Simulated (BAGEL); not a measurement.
# triplet C2H3FO at 5 levels

We compute a comparison of 5 runs (UHF/STO-3G, UHF/3-21G, ROHF/6-31G*, ROHF/aug-cc-pVDZ, UHF/aug-cc-pVDZ) of triplet C2H3FO. 

Program for the calculation: BAGEL 1.2.2.

## Step 1: The molecule

C2H3FO: 7 atoms, total charge 0, spin state triplet. As SMILES of the parent species, `CC(=O)F`. The shape is that of a PBE0-D4/def2-TZVP optimisation. That shape belongs to the parent species and isn't relaxed for this state.

Bond lengths: C1–C2 1.488 Å, C2–O3 1.179 Å, C2–F4 1.351 Å, C1–H5 1.087 Å, C1–H6 1.092 Å, C1–H7 1.092 Å. Angles: C1–C2–O3 129.2°, C1–C2–F4 110.5°, O3–C2–F4 120.2°, C2–C1–H5 109.9°, C2–C1–H6 109.4°, C2–C1–H7 109.4°, H5–C1–H6 110.4°, H5–C1–H7 110.4°, H6–C1–H7 107.3°.

## Step 2: A single-point energy at UHF/STO-3G (density fitting with cc-pvqz-jkfit) (run 1)

Contents of calc.json:

```json
{ "bagel" : [

{
  "title" : "molecule",
  "basis" : "sto-3g",
  "df_basis" : "cc-pvqz-jkfit",
  "angstrom" : true,
  "geometry" : [
    { "atom" : "C", "xyz" : [       0.485310,       0.015050,       0.443640 ] },
    { "atom" : "C", "xyz" : [      -0.694890,      -0.034350,      -0.460580 ] },
    { "atom" : "O", "xyz" : [      -1.835410,      -0.165690,      -0.191770 ] },
    { "atom" : "F", "xyz" : [      -0.310690,       0.097630,      -1.749400 ] },
    { "atom" : "H", "xyz" : [       0.165320,      -0.091900,       1.476660 ] },
    { "atom" : "H", "xyz" : [       1.180650,      -0.783140,       0.176830 ] },
    { "atom" : "H", "xyz" : [       1.009710,       0.962410,       0.304610 ] }
  ]
},

{ "title" : "uhf", "nopen" : 2 },

{ "title" : "print", "file" : "orbitals.molden", "orbitals" : true }

]}
```

Run with:

```
$ BAGEL_NUM_THREADS=1 BAGEL calc.json > calc.out
```

The program printed:

```text
* using 1 threads per process

  ===============================================================
  ===============================================================

  *** Geometry ***

  { "atom" : "C", "xyz" : [      0.917103,      0.028440,      0.838358 ] },
  { "atom" : "C", "xyz" : [     -1.313152,     -0.064912,     -0.870370 ] },
  { "atom" : "O", "xyz" : [     -3.468422,     -0.313109,     -0.362393 ] },
  { "atom" : "F", "xyz" : [     -0.587119,      0.184494,     -3.305887 ] },
  { "atom" : "H", "xyz" : [      0.312410,     -0.173666,      2.790483 ] },
  { "atom" : "H", "xyz" : [      2.231105,     -1.479920,      0.334160 ] },
  { "atom" : "H", "xyz" : [      1.908075,      1.818691,      0.575629 ] },

  Number of auxiliary basis functions:      577

  Since a DF basis is specified, we compute 2- and 3-index integrals:
    o Being stored without compression. Storage requirement is 0.002 GB

  Number of basis functions:       23
  Number of electrons      :       32

    * METHOD: MOLECULE                             0.17

  *** Open-shell HF ***

  === Nuclear Repulsion ===
   119.2333009203

      * DIIS with orbital gradients will be used.

  === UHF iteration (sto-3g) ===
      0       -248.15050020          0.04410863           0.02
      1       -248.26151449          0.01652467           0.02
      2       -248.28179526          0.00663514           0.02
      3       -248.28618970          0.00359066           0.02
      4       -248.28864798          0.00138628           0.02
      5       -248.28914858          0.00084323           0.02
      6       -248.28940936          0.00034877           0.02
      7       -248.28944356          0.00012504           0.02
      8       -248.28944951          0.00005131           0.04
      9       -248.28945176          0.00001802           0.02
     10       -248.28945219          0.00000864           0.02
     11       -248.28945229          0.00000356           0.02
     12       -248.28945231          0.00000107           0.02
     13       -248.28945231          0.00000041           0.02
     14       -248.28945231          0.00000020           0.02
     15       -248.28945231          0.00000011           0.02
     16       -248.28945231          0.00000006           0.02
     17       -248.28945231          0.00000002           0.02
     18       -248.28945231          0.00000001           0.02
    * SCF iteration converged.

    * S^2 (UHF) is 2.0055

    * Permanent dipole moment:
           (   -0.231978,     0.003623,    -0.359957) a.u.

    * METHOD: UHF                                  0.41

    * METHOD: PRINT                                0.00

  ===============================================================
```

Run time: 0.94 s. Hardware: 1 thread of Intel Xeon 6975P-C (Granite Rapids), shared host; peak memory 0.08 GiB.

## Step 3: A single-point energy at UHF/3-21G (density fitting with cc-pvqz-jkfit) (run 2)

Contents of input.json:

```json
{ "bagel": [

{
  "title": "molecule",
  "basis": "3-21g",
  "df_basis": "cc-pvqz-jkfit",
  "angstrom": "true",
  "geometry": [
    { "atom": "C", "xyz": [    0.485310,    0.015050,    0.443640 ] },
    { "atom": "C", "xyz": [   -0.694890,   -0.034350,   -0.460580 ] },
    { "atom": "O", "xyz": [   -1.835410,   -0.165690,   -0.191770 ] },
    { "atom": "F", "xyz": [   -0.310690,    0.097630,   -1.749400 ] },
    { "atom": "H", "xyz": [    0.165320,   -0.091900,    1.476660 ] },
    { "atom": "H", "xyz": [    1.180650,   -0.783140,    0.176830 ] },
    { "atom": "H", "xyz": [    1.009710,    0.962410,    0.304610 ] }
  ]
},
{
  "title": "uhf",
  "nopen": 2
},
{
  "title": "print",
  "file": "orbitals.molden",
  "orbitals": "true"
}

]}
```

Run with:

```
$ BAGEL_NUM_THREADS=1 BAGEL input.json > input.out
```

The program printed:

```text
* using 1 threads per process

  ===============================================================
  ===============================================================

  *** Geometry ***

  { "atom" : "C", "xyz" : [      0.917103,      0.028440,      0.838358 ] },
  { "atom" : "C", "xyz" : [     -1.313152,     -0.064912,     -0.870370 ] },
  { "atom" : "O", "xyz" : [     -3.468422,     -0.313109,     -0.362393 ] },
  { "atom" : "F", "xyz" : [     -0.587119,      0.184494,     -3.305887 ] },
  { "atom" : "H", "xyz" : [      0.312410,     -0.173666,      2.790483 ] },
  { "atom" : "H", "xyz" : [      2.231105,     -1.479920,      0.334160 ] },
  { "atom" : "H", "xyz" : [      1.908075,      1.818691,      0.575629 ] },

  Number of auxiliary basis functions:      577

  Since a DF basis is specified, we compute 2- and 3-index integrals:
    o Being stored without compression. Storage requirement is 0.008 GB

  Number of basis functions:       42
  Number of electrons      :       32

    * METHOD: MOLECULE                             0.21

  *** Open-shell HF ***

  === Nuclear Repulsion ===
   119.2333009203

      * DIIS with orbital gradients will be used.

  === UHF iteration (3-21g) ===
      0       -250.07385665          0.05168030           0.05
      1       -250.19023100          0.03146509           0.04
      2       -250.22664263          0.01623532           0.04
      3       -250.23913424          0.00453451           0.04
      4       -250.24462369          0.00169267           0.04
      5       -250.24536708          0.00111060           0.04
      6       -250.24580264          0.00069245           0.03
      7       -250.24602496          0.00035065           0.04
      8       -250.24607990          0.00013677           0.04
      9       -250.24608759          0.00004803           0.04
     10       -250.24608912          0.00002021           0.04
     11       -250.24608965          0.00000967           0.04
     12       -250.24608977          0.00000475           0.04
     13       -250.24608980          0.00000239           0.04
     14       -250.24608981          0.00000133           0.04
     15       -250.24608981          0.00000093           0.04
     16       -250.24608981          0.00000054           0.04
     17       -250.24608981          0.00000030           0.04
     18       -250.24608981          0.00000014           0.04
     19       -250.24608981          0.00000006           0.04
     20       -250.24608981          0.00000004           0.04
     21       -250.24608981          0.00000002           0.04
     22       -250.24608981          0.00000001           0.04
     23       -250.24608981          0.00000001           0.04
    * SCF iteration converged.

    * S^2 (UHF) is 2.0123

    * Permanent dipole moment:
           (   -0.376096,     0.009955,    -0.639283) a.u.

    * METHOD: UHF                                  0.97

    * METHOD: PRINT                                0.00

  ===============================================================
```

Run time: 1.5 s. Hardware: 1 thread of Intel Xeon 6975P-C (Granite Rapids), shared host; peak memory 0.08 GiB.

Runs 3 to 4 aren't shown in full; the table further down has their settings and results.

## Step 4: A single-point energy at UHF/aug-cc-pVDZ (density fitting with cc-pvqz-jkfit) (run 5)

Contents of job.json:

```json
{ "bagel" : [

{
  "title" : "molecule",
  "basis" : "aug-cc-pvdz.json",
  "df_basis" : "cc-pvqz-jkfit",
  "angstrom" : true,
  "geometry" : [
    { "atom" : "C", "xyz" : [       0.485310,       0.015050,       0.443640 ] },
    { "atom" : "C", "xyz" : [      -0.694890,      -0.034350,      -0.460580 ] },
    { "atom" : "O", "xyz" : [      -1.835410,      -0.165690,      -0.191770 ] },
    { "atom" : "F", "xyz" : [      -0.310690,       0.097630,      -1.749400 ] },
    { "atom" : "H", "xyz" : [       0.165320,      -0.091900,       1.476660 ] },
    { "atom" : "H", "xyz" : [       1.180650,      -0.783140,       0.176830 ] },
    { "atom" : "H", "xyz" : [       1.009710,       0.962410,       0.304610 ] }
  ]
},

{
  "title" : "uhf",
  "nopen" : 2
},

{
  "title" : "print",
  "file" : "orbitals.molden",
  "orbitals" : true
}

]}
```

The basis set aug-cc-pVDZ is read from a file made from the Basis Set Exchange's data (not shown).

Run with:

```
$ BAGEL_NUM_THREADS=1 BAGEL job.json > job.out
```

The program printed:

```text
* using 1 threads per process

  ===============================================================
  ===============================================================

  *** Geometry ***

  { "atom" : "C", "xyz" : [      0.917103,      0.028440,      0.838358 ] },
  { "atom" : "C", "xyz" : [     -1.313152,     -0.064912,     -0.870370 ] },
  { "atom" : "O", "xyz" : [     -3.468422,     -0.313109,     -0.362393 ] },
  { "atom" : "F", "xyz" : [     -0.587119,      0.184494,     -3.305887 ] },
  { "atom" : "H", "xyz" : [      0.312410,     -0.173666,      2.790483 ] },
  { "atom" : "H", "xyz" : [      2.231105,     -1.479920,      0.334160 ] },
  { "atom" : "H", "xyz" : [      1.908075,      1.818691,      0.575629 ] },

  Number of auxiliary basis functions:      577

  Since a DF basis is specified, we compute 2- and 3-index integrals:
    o Being stored without compression. Storage requirement is 0.065 GB

  Number of basis functions:      119
  Number of electrons      :       32

    * METHOD: MOLECULE                             0.27

  *** Open-shell HF ***

  === Nuclear Repulsion ===
   119.2333009203

      * DIIS with orbital gradients will be used.

  === UHF iteration (aug-cc-pvdz.json) ===
      0       -251.39611657          0.02596626           0.15
      1       -251.59417334          0.01490895           0.17
      2       -251.64101358          0.00740595           0.21
      3       -251.65811725          0.00254372           0.19
      4       -251.66207869          0.00108616           0.16
      5       -251.66336904          0.00050499           0.15
      6       -251.66380203          0.00029432           0.15
      7       -251.66393510          0.00020420           0.15
      8       -251.66401060          0.00014060           0.15
      9       -251.66405920          0.00006779           0.15
     10       -251.66406595          0.00002603           0.18
     11       -251.66406699          0.00000988           0.19
     12       -251.66406730          0.00000394           0.20
     13       -251.66406738          0.00000177           0.15
     14       -251.66406741          0.00000096           0.16
     15       -251.66406741          0.00000055           0.15
     16       -251.66406742          0.00000032           0.16
     17       -251.66406742          0.00000013           0.17
     18       -251.66406742          0.00000006           0.22
     19       -251.66406742          0.00000004           0.15
     20       -251.66406742          0.00000003           0.15
     21       -251.66406742          0.00000002           0.16
     22       -251.66406742          0.00000001           0.16
    * SCF iteration converged.

    * S^2 (UHF) is 2.0200

    * Permanent dipole moment:
           (   -0.271408,     0.018249,    -0.612531) a.u.

    * METHOD: UHF                                  3.98

    * METHOD: PRINT                                0.01

  ===============================================================
```

Wall time 4.8 s (1 thread of Intel Xeon 6975P-C (Granite Rapids), shared host); peak memory 0.17 GiB.

## Step 5: The series

```csv
run,level,energy (Eh),dipole moment (D),⟨S²⟩,wall time
1,UHF/STO-3G (density fitting with cc-pvqz-jkfit),-248.289452,1.09,2.006,0.94 s
2,UHF/3-21G (density fitting with cc-pvqz-jkfit),-250.246090,1.89,2.012,1.5 s
3,"ROHF/6-31G* (density fitting with cc-pvqz-jkfit, spherical functions)",-251.616328,1.62,2.000,2.1 s
4,ROHF/aug-cc-pVDZ (density fitting with cc-pvqz-jkfit),-251.654396,1.69,2.000,4.5 s
5,UHF/aug-cc-pVDZ (density fitting with cc-pvqz-jkfit),-251.664067,1.70,2.020,4.8 s
```

## Step 6: What came out

| quantity | value |
| --- | --- |
| run 5: total energy | -251.66407 Eh |
| run 5: dipole moment | 1.70 D |
| run 5: ⟨S²⟩ | 2.020 |

The dipole moment (its size) runs from 1.09 D (UHF/STO-3G) to 1.89 D (UHF/3-21G). In run 1 the basis is minimal, so the values are rough. All runs together took 14 s, the longest 4.8 s.
